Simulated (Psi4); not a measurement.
# [B2H4]− (SMILES B[BH2-]) at UB2PLYP/cc-pVTZ (density fitting for correlation)

What is the vertical ionisation energy of [B2H4]− at UB2PLYP/cc-pVTZ (density fitting for correlation)? 

The results are computed with Psi4 1.11.

## 1. The system as given

[B2H4]− has 6 atoms, charge -1, and is taken as a doublet. As SMILES, `B[BH2-]`. Geometry: relaxed at GFN2-xTB. This is one conformer, not always the lowest.

Bond lengths: B1–B2 1.583 Å, B1–H3 1.228 Å, B1–H4 1.229 Å, B2–H5 1.229 Å, B2–H6 1.228 Å. Angles: B1–B2–H5 124.8°, B1–B2–H6 125.3°, B2–B1–H3 125.2°, B2–B1–H4 125.2°, H5–B2–H6 109.9°, H3–B1–H4 109.6°.

## 2. A single-point energy at UB2PLYP/cc-pVTZ (density fitting for correlation)

Contents of b2h4.json:

```json
{
 "schema_name": "qcschema_input",
 "schema_version": 1,
 "molecule": {
  "schema_name": "qcschema_molecule",
  "schema_version": 2,
  "symbols": ["B", "B", "H", "H", "H", "H"],
  "geometry": [-0.32418252, -1.45773473, -0.04781007, 0.31996843, 1.4620811, 0.05164621, -1.09687263, -2.71903243, 1.74045666, -0.13211075, -2.80698029, -1.92880566, 1.08791533, 2.71264516, -1.74873366, 0.14530104, 2.80902119, 1.93324652],
  "molecular_charge": -1,
  "molecular_multiplicity": 2,
  "fix_symmetry": "c1",
  "fix_com": true,
  "fix_orientation": true
 },
 "driver": "energy",
 "model": {
  "method": "b2plyp",
  "basis": "cc-pVTZ"
 },
 "keywords": {
  "reference": "uks",
  "puream": true,
  "e_convergence": 1e-09,
  "d_convergence": 1e-08,
  "scf_type": "pk",
  "dft_radial_points": 99,
  "dft_spherical_points": 590,
  "num_frozen_docc": 2,
  "maxiter": 200
 }
}
```

Command:

```
$ psi4 --qcschema b2h4.json -n 1 --memory 1600MB
```

stdout, cut to the lines that bear on the results:

```text
[...]
  Running in c1 symmetry.
[...]
  Nuclear repulsion =   22.376216371706150
[...]
  Multiplicity = 2
[...]
  Nalpha       = 8
  Nbeta        = 7
[...]
    Number of basis functions: 116
[...]
   @UKS iter   1:   -51.74770222930880   -6.96212e-01   4.25958e-03 ADIIS/DIIS
[...]
   @UKS iter  11:   -51.93502425889042   -2.42295e-12   1.65520e-09 DIIS
[...]
   @S^2 Observed:                7.532386063E-01
[...]
    Orbital Energies [Eh]
    ---------------------
    Alpha Occupied:
       1A     -6.838702     2A     -6.837682     3A     -0.392061
       4A     -0.292786     5A     -0.187613     6A     -0.130151
       7A     -0.123404     8A     -0.011689
    Alpha Virtual:
       9A      0.256209    10A      0.287945    11A      0.330412
      12A      0.364689    13A      0.369090    14A      0.391930
      15A      0.399432    16A      0.410025    17A      0.420424
      18A      0.455296    19A      0.508779    20A      0.537204
      21A      0.593806    22A      0.599939    23A      0.634075
      24A      0.661755    25A      0.692221    26A      0.729636
[...]
  @UKS Final Energy:   -51.93502425889042
   => Energetics <=
    Nuclear Repulsion Energy =             22.3762163717061497
    One-Electron Energy =                -115.6954387445827876
    Two-Electron Energy =                  46.0638930528958710
    DFT Exchange-Correlation Energy =      -4.6796949389096518
    Empirical Dispersion Energy =           0.0000000000000000
    VV10 Nonlocal Energy =                  0.0000000000000000
    Total Energy =                        -51.9350242588904223
[...]
 Multipole Moments:
 ------------------------------------------------------------------------------------
     Multipole            Electronic (a.u.)      Nuclear  (a.u.)        Total (a.u.)
 ------------------------------------------------------------------------------------
 L = 1.  Multiply by 2.5417464519 to convert [e a0] to [Debye]
 Dipole X            :          0.0173221           -0.0168375            0.0004846
 Dipole Y            :         -0.0177694            0.0173855           -0.0003840
 Dipole Z            :         -0.0141892            0.0153446            0.0011553
 Magnitude           :                                                    0.0013104
[...]
```

The result, in JSON:

```text
{
 "driver": "energy",
 "model": {
  "method": "b2plyp",
  "basis": "cc-pVTZ"
 },
 "success": true,
 "return_result": -52.011139962650894,
 "properties": {
  "calcinfo_nbasis": 116,
  "calcinfo_nmo": 116,
  "calcinfo_nalpha": 8,
  "calcinfo_nbeta": 7,
  "calcinfo_natom": 6,
  "nuclear_repulsion_energy": 22.37621637170615,
  "return_energy": -52.011139962650894,
  "scf_one_electron_energy": -115.69543874458279,
  "scf_two_electron_energy": 46.06389305289587,
  "scf_xc_energy": -4.679694938909652,
  "scf_dipole_moment": [0.0004846176979867306, -0.00038395139462353567, 0.0011553435926592356],
  "scf_total_energy": -51.93502425889042,
  "scf_iterations": 11
 }
}
```

It took 34 s on 1 thread of AMD EPYC 7R43 (Zen 3), shared host; peak memory 0.71 GiB.

## 3. Singlet neutral B2H4 at the same level

Contents of b2h4.json:

```json
{
  "schema_name": "qcschema_input",
  "schema_version": 1,
  "molecule": {
    "schema_name": "qcschema_molecule",
    "schema_version": 2,
    "symbols": ["B", "B", "H", "H", "H", "H"],
    "geometry": [-0.32418252, -1.45773473, -0.04781007, 0.31996843, 1.4620811, 0.05164621, -1.09687263, -2.71903243, 1.74045666, -0.13211075, -2.80698029, -1.92880566, 1.08791533, 2.71264516, -1.74873366, 0.14530104, 2.80902119, 1.93324652],
    "molecular_charge": 0,
    "molecular_multiplicity": 1,
    "fix_symmetry": "c1"
  },
  "driver": "energy",
  "model": {
    "method": "b2plyp",
    "basis": "cc-pVTZ"
  },
  "keywords": {
    "puream": true,
    "e_convergence": 1e-09,
    "d_convergence": 1e-08,
    "scf_type": "pk",
    "dft_radial_points": 99,
    "dft_spherical_points": 590,
    "num_frozen_docc": 2
  }
}
```

Command:

```
$ psi4 --qcschema b2h4.json -n 1 --memory 1600MB
```

stdout, cut to the lines that bear on the results:

```text
[...]
  Running in c1 symmetry.
[...]
  Nuclear repulsion =   22.376216371706150
[...]
  Multiplicity = 1
[...]
  Nalpha       = 7
  Nbeta        = 7
[...]
    Number of basis functions: 116
[...]
   @RKS iter   1:   -51.83755609506122   -7.86066e-01   2.25914e-03 DIIS/ADIIS
[...]
   @RKS iter   9:   -51.88472891605638   -8.66862e-12   2.06626e-09 DIIS
[...]
    Orbital Energies [Eh]
    ---------------------
    Doubly Occupied:
       1A     -7.111715     2A     -7.110769     3A     -0.633847
       4A     -0.527424     5A     -0.429654     6A     -0.386615
       7A     -0.358327
[...]
  @RKS Final Energy:   -51.88472891605638
   => Energetics <=
    Nuclear Repulsion Energy =             22.3762163717061497
    One-Electron Energy =                -112.1042423799016490
    Two-Electron Energy =                  42.4236108933527447
    DFT Exchange-Correlation Energy =      -4.5803138012136255
    Empirical Dispersion Energy =           0.0000000000000000
    VV10 Nonlocal Energy =                  0.0000000000000000
    Total Energy =                        -51.8847289160563818
[...]
 Multipole Moments:
 ------------------------------------------------------------------------------------
     Multipole            Electronic (a.u.)      Nuclear  (a.u.)        Total (a.u.)
 ------------------------------------------------------------------------------------
 L = 1.  Multiply by 2.5417464519 to convert [e a0] to [Debye]
 Dipole X            :         -0.0077264            0.0058034           -0.0019229
 Dipole Y            :          0.0076676           -0.0059767            0.0016909
 Dipole Z            :          0.0066847           -0.0052751            0.0014097
 Magnitude           :                                                    0.0029230
[...]
```

The result, in JSON:

```text
{
 "driver": "energy",
 "model": {
  "method": "b2plyp",
  "basis": "cc-pVTZ"
 },
 "success": true,
 "return_result": -51.950832574882526,
 "properties": {
  "calcinfo_nbasis": 116,
  "calcinfo_nmo": 116,
  "calcinfo_nalpha": 7,
  "calcinfo_nbeta": 7,
  "calcinfo_natom": 6,
  "nuclear_repulsion_energy": 22.37621637170615,
  "return_energy": -51.950832574882526,
  "scf_one_electron_energy": -112.10424237990165,
  "scf_two_electron_energy": 42.423610893352745,
  "scf_xc_energy": -4.5803138012136255,
  "scf_dipole_moment": [-0.0019229352884185397, 0.0016909103734481512, 0.00140965510723947],
  "scf_total_energy": -51.88472891605638,
  "scf_iterations": 9
 }
}
```

Run time: 20 s. Hardware: 1 thread of AMD EPYC 7R43 (Zen 3), shared host; peak memory 0.71 GiB.

## 4. Outcome

Level: UB2PLYP/cc-pVTZ (density fitting for correlation), 2 core orbitals frozen.

| quantity | value |
| --- | --- |
| doublet [B2H4]−: total energy | -52.01114 Eh |
| doublet [B2H4]−: HOMO energy (SCF part's orbitals) (highest over α and β) | -0.32 eV |
| doublet [B2H4]−: LUMO energy (SCF part's orbitals) (lowest over α and β) | 4.76 eV |
| doublet [B2H4]−: ⟨S²⟩ | 0.753 |
| singlet neutral B2H4: total energy | -51.95083 Eh |
| singlet neutral B2H4: HOMO energy (SCF part's orbitals) | -9.75 eV |
| singlet neutral B2H4: LUMO energy (SCF part's orbitals) | -2.42 eV |
| singlet neutral B2H4: HOMO–LUMO gap (SCF part's orbitals) | 7.33 eV |
| vertical ionisation energy (to the singlet neutral) | 1.641 eV |

What this shows: The vertical ionisation energy comes to 1.64 eV (38 kcal/mol). Only the singlet of the ionised species was computed; a triplet could lie lower.
